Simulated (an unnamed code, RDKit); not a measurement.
Species: methyl chloride, CH3Cl, charge 0, multiplicity 1. SMILES: CCl

Atoms: C1, Cl2, H3, H4, H5. Bonds: C1-Cl2, C1-H3, C1-H4, C1-H5.

Optimised bond lengths (Å) and angles (degrees) at several levels: MMFF94 with RDKit; SVWN5/def2-TZVP with the unnamed code; PBE0/def2-TZVP with the unnamed code.

```tsv
coordinate	MMFF94	SVWN5/def2-TZVP	PBE0/def2-TZVP
C1-Cl2	1.767	1.763	___
C1-H3	1.092	1.098	___
Cl2-C1-H3	109.1	109.0	___
H3-C1-H4	109.9	110.0	___
```

Task: What belongs in the gaps?

Result: 
- C1-Cl2, PBE0/def2-TZVP: 1.773
- C1-H3, PBE0/def2-TZVP: 1.087
- Cl2-C1-H3, PBE0/def2-TZVP: 108.6
- H3-C1-H4, PBE0/def2-TZVP: 110.3
